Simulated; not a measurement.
The gradient vanishes at this geometry of AlH3, reached from a start meant as AlH3.

```xyz
4

Al    -0.5219    -0.3720     0.6568
H      0.9431    -0.3261     1.3314
H     -0.2953     0.7459    -0.8369
H     -0.1260    -0.0478    -1.1514
```
Charge 0, spin multiplicity 3.

Q: Minimum or saddle, according to PBE/cc-pVDZ, unrestricted as run?

A: Minimum, but no longer trigonal AlH3: two H atoms have paired up, giving a triplet complex of AlH with a side-on, stretched H2. Modes (cm⁻¹): 515, 747, 755, 1176, 1774, 2704. At this level the state lies 57.3 kcal/mol above the end found at multiplicity 1, planar D3h AlH3. At this point <S²> = 2.00.
